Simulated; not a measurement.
**Interaction energy ladder**

The pair of NH$_{4}$⁺ (SMILES [NH4+], atoms 1–5) and CH$_{3}$NO (SMILES NC=O, atoms 6–11), both closed shells, in one local arrangement (a lower one may exist), relaxed at PBE0-D4/def2-TZVP:

```
11
angstrom
N 0.1418 0.0425 -2.2536
H -0.0017 0.9898 -2.5992
H 1.0711 -0.2705 -2.5271
H -0.5489 -0.5690 -2.6863
H 0.0113 0.0132 -1.1524
N -0.4153 -0.0778 2.4736
C 0.1878 0.0087 1.3053
O -0.4123 -0.0565 0.2279
H -1.4158 -0.2036 2.5194
H 0.1059 -0.0210 3.3328
H 1.2759 0.1443 1.3598
```

Program: an electronic-structure code. Basis: def2-TZVPPD, with def2-QZVPPD for the basis limit. Cores are frozen in the correlated methods. B3LYP uses VWN-RPA correlation. Extrapolation: Hartree–Fock as exp(−7.88 √X), correlation as X^−2.97. Interaction energies count from these two fragments, frozen as in the pair, with the counterpoise correction; negative means bound.

Question: What is the interaction energy by CCSD(T) at an estimated basis limit (MP2 extrapolated from triple and quadruple zeta, plus CCSD(T) − MP2 in triple zeta)? (Judge from chemistry; the value comes from the calculation.)

Answer: Computed: -146.9 kJ/mol. Hartree–Fock alone gives -139.8 kJ/mol at the basis limit. It counts from the two fragments frozen as in the pair.

The same quantity by other methods in triple zeta, and each one's difference from that estimate:
```csv
method,E_int (kJ/mol),difference
PBE-D4,-154.5,-7.6
revPBE-D4,-148.7,-1.8
BLYP-D4,-149.7,-2.8
r2SCAN-D4,-154.5,-7.6
B97M-V,-149.4,-2.5
PBE0-D4,-156.5,-9.5
B3LYP-D4,-153.3,-6.4
HSE06-D4,-156.4,-9.5
wB97X-V,-150.9,-4.0
wB97M-V,-150.3,-3.4
B2PLYP,-146.9,0.0
HF,-139.5,7.4
MP2,-143.1,3.8
CCSD,-142.4,4.5
CCSD(T),-143.2,3.7
```
Differences are method less estimate.

Question: Which atoms make the shortest contact between the fragments?

Answer: H5 and O8, 1.45 Å apart.

Energy to bend the free fragments (PBE0-D4 minima) into their shapes in the pair, CCSD(T)/def2-TZVPPD: NH$_{4}$⁺ 13.5 kJ/mol; CH$_{3}$NO 4.7 kJ/mol. This must be added to the interaction energy to get the binding energy from relaxed fragments.

Basis-set superposition shift (counterpoise-corrected less uncorrected): CCSD(T) 4.0; MP2 4.1; HF 0.2; PBE0-D4 0.3; wB97M-V 0.3 kJ/mol.

The T1 diagnostic stays at or below 0.018.

For scale, one of the runs: CCSD(T)/def2-TZVPPD, 270 basis functions, launched by `dft run in.yaml --threads 4 --pin off --events-out ev --progress --plain --max-ram 9574MiB`. The run took 3 min on 4 CPU threads of an Arm Neoverse V1 (shared host), with 7.3 GiB of host memory at its peak.
